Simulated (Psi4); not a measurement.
**C3H4F2 (SMILES F/C=C\CF) at CCSD(T)/6-31G(d) (spherical functions)**

What is the energy change on altering one bond length of C3H4F2 at CCSD(T)/6-31G* (spherical functions)? 

Program for the calculation: Psi4 1.11.

3 further runs of the same task are left out: 3 set aside as unsound or not needed.

## 1. The system as given

C3H4F2 has 9 atoms, charge 0, and is taken as a singlet. SMILES: `F/C=C\CF`. The shape is that of a PBE0-D4/def2-TZVP optimisation. This is one conformer, not always the lowest.

Bond lengths: F1–C2 1.336 Å, C2–C3 1.320 Å, C3–C4 1.485 Å, C4–F5 1.387 Å, C2–H6 1.084 Å, C3–H7 1.084 Å, C4–H8 1.095 Å, C4–H9 1.091 Å. Some angles: F1–C2–C3 122.6°, C2–C3–C4 124.9°, C3–C4–F5 109.9°, F1–C2–H6 112.2°, C3–C2–H6 125.2°, C2–C3–H7 117.2°, C4–C3–H7 117.9°, C3–C4–H8 111.0°, C3–C4–H9 111.5°, F5–C4–H8 107.0°.

## 2. A single-point energy at CCSD(T)/6-31G(d) (spherical functions)

Contents of job.py:

```python
import psi4

psi4.set_memory(2200000000)
psi4.set_num_threads(1)
psi4.set_output_file('psi4.out', False)

geom = psi4.geometry("""
0 1
F
C 1 1.336236
C 2 1.320348 1 122.6449
C 3 1.484622 2 124.87974 1 -0.08389
F 4 1.387442 3 109.85592 2 -124.72774
H 2 1.083636 3 125.19573 4 -179.58305
H 3 1.083967 2 117.17873 6 0.30447
H 4 1.094892 5 106.9992 3 120.60351
H 4 1.091431 8 109.11501 5 -116.85365
symmetry c1
no_reorient
no_com
""")

psi4.set_options({
    'basis': '6-31G*',
    'puream': True,
    'e_convergence': 1e-09,
    'd_convergence': 1e-08,
    'scf_type': 'pk',
    'num_frozen_docc': 5,
})

result, w = psi4.energy('ccsd(t)', molecule=geom, return_wfn=True)
print(f'total energy {result:.8f} hartree = {result * 27.211386:.5f} eV')
```

Launch:

```console
$ python job.py
```

psi4.out:

```text
[...]
  Running in c1 symmetry.
[...]
  Nuclear repulsion =  168.442565641322005
[...]
  Multiplicity = 1
[...]
  Nalpha       = 20
  Nbeta        = 20
[...]
    Number of basis functions: 78
[...]
   @RHF iter   1:  -314.68983719828105   -8.09019e-01   4.72694e-03 ADIIS/DIIS
[...]
   @RHF iter  12:  -314.76248926496345   -5.74119e-12   9.18695e-09 DIIS
[...]
    Orbital Energies [Eh]
    ---------------------
    Doubly Occupied:
       1A    -26.314149     2A    -26.266912     3A    -11.335528
       4A    -11.313952     5A    -11.243038     6A     -1.632779
       7A     -1.577135     8A     -1.089064     9A     -0.949402
      10A     -0.819188    11A     -0.751523    12A     -0.712821
      13A     -0.698561    14A     -0.686853    15A     -0.666686
      16A     -0.622441    17A     -0.587560    18A     -0.523196
      19A     -0.516624    20A     -0.384560
[...]
  @RHF Final Energy:  -314.76248926496345
   => Energetics <=
    Nuclear Repulsion Energy =            168.4425656413220054
    One-Electron Energy =                -769.0261644783738575
    Two-Electron Energy =                 285.8211095720883463
    Total Energy =                       -314.7624892649634489
[...]
 Multipole Moments:
 ------------------------------------------------------------------------------------
     Multipole            Electronic (a.u.)      Nuclear  (a.u.)        Total (a.u.)
 ------------------------------------------------------------------------------------
 L = 1.  Multiply by 2.5417464519 to convert [e a0] to [Debye]
 Dipole X            :         -1.6551818            2.2604607            0.6052790
 Dipole Y            :          0.0440814            0.4833088            0.5273901
 Dipole Z            :         -1.9349238            2.2445068            0.3095830
 Magnitude           :                                                    0.8604328
[...]
      * MP2 total energy                      = -315.473717989330510
[...]
      * CCSD total energy                     = -315.506596911212569
[...]
      * CCSD(T) total energy                  = -315.526844030056054
```

On the terminal:

```text
total energy -315.52684403 hartree = -8585.92275 eV
```

Wall time 34 s (1 thread of AMD EPYC 7R43 (Zen 3), shared host); peak memory 0.4 GiB.

## 3. The distorted shape

Contents of input.in:

```
memory 2200 mb

molecule {
  F     -2.582881     1.320185    -0.456527
  C     -0.756800    -0.083800    -1.148800
  C      0.269900    -0.355400    -0.364300
  C      0.439500     0.155200     1.019400
  F      1.656600     0.811400     1.133700
  H     -0.888900    -0.458700    -2.156900
  H      1.042400    -1.001300    -0.765600
  H      0.449800    -0.666700     1.742700
  H     -0.352600     0.856800     1.286900
  symmetry c1
}

set globals {
  puream          true
  e_convergence   1e-09
  d_convergence   1e-08
  scf_type        pk
  num_frozen_docc 5
}

result = energy('ccsd(t)/6-31G*')
```

Launch:

```console
$ psi4 -i input.in -o input.out -n 1
```

input.out:

```text
[...]
  Running in c1 symmetry.
[...]
  Nuclear repulsion =  150.372783161597596
[...]
  Multiplicity = 1
[...]
  Nalpha       = 20
  Nbeta        = 20
[...]
    Number of basis functions: 78
[...]
   @RHF iter   1:  -314.36711366821322   -1.26726e+00   7.48372e-03 ADIIS/DIIS
[...]
   @RHF iter  15:  -314.55259998855064   -1.16529e-11   9.21220e-09 DIIS
[...]
    Orbital Energies [Eh]
    ---------------------
    Doubly Occupied:
       1A    -26.299705     2A    -26.160573     3A    -11.415474
       4A    -11.349862     5A    -11.329590     6A     -1.608791
       7A     -1.372804     8A     -1.151891     9A     -0.988112
      10A     -0.824081    11A     -0.751883    12A     -0.719451
      13A     -0.694698    14A     -0.680390    15A     -0.572833
      16A     -0.556062    17A     -0.494317    18A     -0.490004
      19A     -0.466701    20A     -0.421638
[...]
  @RHF Final Energy:  -314.55259998855064
   => Energetics <=
    Nuclear Repulsion Energy =            150.3727831615975958
    One-Electron Energy =                -733.1530513344521296
    Two-Electron Energy =                 268.2276681843039228
    Total Energy =                       -314.5525999885506394
[...]
 Multipole Moments:
 ------------------------------------------------------------------------------------
     Multipole            Electronic (a.u.)      Nuclear  (a.u.)        Total (a.u.)
 ------------------------------------------------------------------------------------
 L = 1.  Multiply by 2.5417464519 to convert [e a0] to [Debye]
 Dipole X            :          0.0044674            1.5365885            1.5410559
 Dipole Y            :          2.1580917           -4.0563831           -1.8982915
 Dipole Z            :          0.2122346           -0.7067222           -0.4944877
 Magnitude           :                                                    2.4945704
[...]
      * MP2 total energy                      = -315.298101266403023
[...]
      * CCSD total energy                     = -315.336750676228689
[...]
      * CCSD(T) total energy                  = -315.374337030145568
[...]
```

It took 43 s on 1 thread of AMD EPYC 7R43 (Zen 3), shared host; peak memory 0.4 GiB.

## 4. Results

At CCSD(T)/6-31G* (spherical functions), 5 core orbitals frozen:

| quantity | value |
| --- | --- |
| first shape: total energy | -315.52684 Eh |
| first shape: HOMO energy (Hartree–Fock orbitals) | -10.46 eV |
| first shape: LUMO energy (Hartree–Fock orbitals) | 4.56 eV |
| first shape: HOMO–LUMO gap (Hartree–Fock orbitals) | 15.02 eV |
| first shape: correlation energy (5 core orbitals frozen) | -764.4 mEh |
| first shape: (T) correction | -20.25 mEh |
| first shape: T1 diagnostic | 0.012 |
| distorted shape: total energy | -315.37434 Eh |
| distorted shape: HOMO energy (Hartree–Fock orbitals) | -11.47 eV |
| distorted shape: LUMO energy (Hartree–Fock orbitals) | -0.42 eV |
| distorted shape: HOMO–LUMO gap (Hartree–Fock orbitals) | 11.05 eV |
| distorted shape: correlation energy (5 core orbitals frozen) | -821.7 mEh |
| distorted shape: (T) correction | -37.59 mEh |
| distorted shape: T1 diagnostic | 0.041 |
| energy change with the F1–C2 bond stretched from 1.336 to 2.405 Å | 4.150 eV |

In words: With the F1–C2 bond stretched from 1.336 to 2.405 Å the energy rises by 4.15 eV (96 kcal/mol). The first shape isn't relaxed at this level, so the change isn't measured from a minimum. A restricted reference can't describe the breaking bond well at this length. The triples (first shape) make up 2.6 % of the correlation energy. The T1 diagnostic (distorted shape) of 0.041 is above the customary mark for such species, so a single reference may not serve. The triples (distorted shape) make up 4.6 % of the correlation energy.
